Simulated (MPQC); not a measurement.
# LiSH (SMILES [Li][SH]): HF/6-31G(d,p) (Cartesian functions)

Aim: the vertical singlet–triplet gap of LiSH at HF/6-31G** (Cartesian functions), from 2 runs. 

The calculation is run with MPQC 2.3.1.

4 further runs of the same task are left out: 2 that didn't finish, 2 set aside as unsound or not needed.

## 1. The molecule

The species is LiSH (3 atoms), meant as a singlet with charge 0. As SMILES, `[Li][SH]`. Geometry: a GFN2-xTB relaxation, a rough one for these elements and not checked as a minimum.

Bond lengths: Li1–S2 2.135 Å, S2–H3 1.322 Å. Angles: Li1–S2–H3 104.6°.

## 2. Energy and gradient at HF/6-31G(d,p) (Cartesian functions)

Contents of job.in:

```
% HLiS
molecule<Molecule>: (
  symmetry = c1
  unit = angstrom
  { atoms geometry } = {
    Li [ 1.046220 -1.115940 0.443480 ]
    S  [ -0.640040 -0.078440 -0.356350 ]
    H  [ -0.406180 1.194390 -0.087130 ]
  }
)
basis<GaussianBasisSet>: (
  name = "6-31G**"
  molecule = $:molecule
)
mpqc: (
  checkpoint = no
  savestate = no
  restart = no
  do_energy = yes
  do_gradient = yes
  optimize = no
  mole<CLHF>: (
    molecule = $:molecule
    basis = $:basis
    total_charge = 0
    memory = 1000000000
    print_evals = yes
    print_npa = yes
    maxiter = 60
    guess_wavefunction<CLHF>: (
      molecule = $:molecule
      total_charge = 0
      memory = 1000000000
      value_accuracy = 1e-3
      basis<GaussianBasisSet>: (
        name = "STO-3G"
        molecule = $:molecule
      )
    )
  )
)
```

On the command line:

```
$ mpqc -o job.out job.in
```

Standard output:

```text
MPQC: Massively Parallel Quantum Chemistry
[...]
      CLSCF::init: total charge = 0
[...]
      nbasis = 15
[...]
      iter     1 energy = -400.7351793047 delta = 5.80295e-01
[...]
  LUMO is    11   A =  -0.002552
  total scf energy = -405.5804729263
[...]
Value of the MolecularEnergy: -405.5804729263
  Gradient of the MolecularEnergy:
      1   -0.0066350273
      2    0.0027776360
      3   -0.0032929151
      4    0.0091670083
      5    0.0015957340
      6    0.0051566061
      7   -0.0025319810
      8   -0.0043733700
      9   -0.0018636910
  Function Parameters:
    value_accuracy    = 8.107073e-09 (1.000000e-08) (computed)
[...]
      symmetry = c1
[...]
```

It took 0.34 s on 1 thread of Arm Neoverse V1, shared host.

## 3. The triplet, same level

Contents of run.in:

```
molecule<Molecule>: (
  symmetry = c1
  unit = angstrom
  { atoms geometry } = {
    Li [ 1.046220      -1.115940       0.443480 ]
    S  [ -0.640040      -0.078440      -0.356350 ]
    H  [ -0.406180       1.194390      -0.087130 ]
  }
)
basis<GaussianBasisSet>: (
  name = "6-31G**"
  molecule = $:molecule
)
mpqc: (
  checkpoint = no
  savestate = no
  restart = no
  do_energy = yes
  do_gradient = yes
  optimize = no
  mole<UHF>: (
    molecule = $:molecule
    basis = $:basis
    total_charge = 0
    multiplicity = 3
    memory = 1000000000
    print_evals = yes
    print_npa = yes
    maxiter = 60
    guess_wavefunction<UHF>: (
      molecule = $:molecule
      total_charge = 0
      multiplicity = 3
      memory = 1000000000
      value_accuracy = 1e-3
      basis<GaussianBasisSet>: (
        name = "STO-3G"
        molecule = $:molecule
      )
    )
  )
)
```

On the command line:

```
$ mpqc run.in > run.out
```

Standard output:

```text
MPQC: Massively Parallel Quantum Chemistry
[...]
      USCF::init: total charge = 0
[...]
      iter     1 energy = -399.1656626030 delta = 5.64782e-01
[...]
  <S^2>      = 2.008956
  total scf energy = -405.4650913765
[...]
Value of the MolecularEnergy: -405.4650913765
  Gradient of the MolecularEnergy:
      1   -0.0300455781
      2    0.0211542331
      3   -0.0139531487
      4    0.0277246409
      5   -0.0145473910
      6    0.0134309295
      7    0.0023209372
      8   -0.0066068421
      9    0.0005222191
  Function Parameters:
    value_accuracy    = 7.937289e-09 (1.000000e-08) (computed)
[...]
      symmetry = c1
[...]
      nbasis = 39
[...]
    nalpha = 11
    nbeta = 9
[...]
```

It took 0.78 s on 1 thread of Arm Neoverse V1, shared host.

## 4. Results

At HF/6-31G** (Cartesian functions):

```
                                        quantity          value
                           singlet: total energy  -405.58047 Eh
                            singlet: HOMO energy       -8.21 eV
                            singlet: LUMO energy       -0.07 eV
                          singlet: HOMO–LUMO gap        8.14 eV
               singlet: largest force on an atom     0.547 eV/Å
                           triplet: total energy  -405.46509 Eh
                                   triplet: ⟨S²⟩          2.009
               triplet: largest force on an atom     2.021 eV/Å
vertical energy of the triplet above the singlet       3.140 eV
```

In words: At this shape the triplet lies 3.14 eV (303 kJ/mol) above the singlet. The largest force (singlet) is 0.55 eV/Å: the shape isn't a stationary point for this species at this level.
